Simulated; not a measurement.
Input file for the program: U-CCSD(T)/cc-pVDZ on CHN (SMILES C#N), a point of a bond scan (R = 0.853 Å).

Input:
```yaml
crystal:
  periodic: [false, false, false]
  atoms:
    - {symbol: C, position_ang: [-0.00000000, -0.00000000, -0.49688465]}
    - {symbol: N, position_ang: [0.00000000, 0.00000000, 0.64927711]}
    - {symbol: H, position_ang: [-0.00000000, -0.00000000, -1.35028243]}
basis:
  gaussian:
    orbitals: cc-pVDZ
correlation: {method: ccsd_t, electrons: outside_noble_gas}
scf: {omitted_lower_state_checks: [cluster_reference]}
magnetization: {spin_polarized: true, initial_magnetization: 0}
```

The log:

```
WARN dft: RAYON_NUM_THREADS=2 ignored (pool sized by the plan → 2); use --threads N
Functional definition: HF
these checks for a lower state are left out or cut short: cluster_reference
integrals: 0.01 GiB planned
313 factors; integrals over basis functions are off by at most 7.1e-4 eV
mean field: 0.05 GiB planned
mean field evaluation 1: about -2524.7563 eV, gradient 1.5e1 eV
mean field evaluation 2: about -2524.7585 eV, gradient 1.5e1 eV
mean field evaluation 4: about -2525.9662 eV, gradient 1.7e0 eV
mean field evaluation 8: about -2525.9878 eV, gradient 3.0e-2 eV
mean field evaluation 16: about -2524.6975 eV, gradient 6.1e0 eV
mean field -2525.98779934 eV, -92.8283394499 hartree, gradient 6.6e-6 eV, S^2 0.000000; 2 other end points of the search recorded, 0 dependent functions left out
2 core orbitals not correlated
reference -2525.98779934 eV, -92.8283394499 hartree; 5, 5 occupied and 26, 26 virtual orbitals, 313 factors
second order -7.60355296 eV of doubles, -0.00000000 eV of singles
coupled cluster: 0.07 GiB planned
cycle   1  -7.51112062 eV  change    9.2e-2 eV  update   7.2e-2
cycle   2  -7.77566372 eV  change   -2.6e-1 eV  update   2.2e-2
cycle   3  -7.83625818 eV  change   -6.1e-2 eV  update   1.0e-2
cycle   4  -7.83907469 eV  change   -2.8e-3 eV  update   2.8e-3
cycle   5  -7.83992124 eV  change   -8.5e-4 eV  update   7.7e-4
cycle   6  -7.83984437 eV  change    7.7e-5 eV  update   2.0e-4
cycle   7  -7.83994658 eV  change   -1.0e-4 eV  update   4.0e-5
cycle   8  -7.83994966 eV  change   -3.1e-6 eV  update   1.0e-5
perturbative correction -0.30865186 eV, -0.0113427465 hartree
Total energy: -2534.13640086 eV, -93.1277950322 hartree
Checks for a lower state left out: cluster_reference
```

Self-consistency was reached.

Cost: around 1.1 core-seconds (rough).
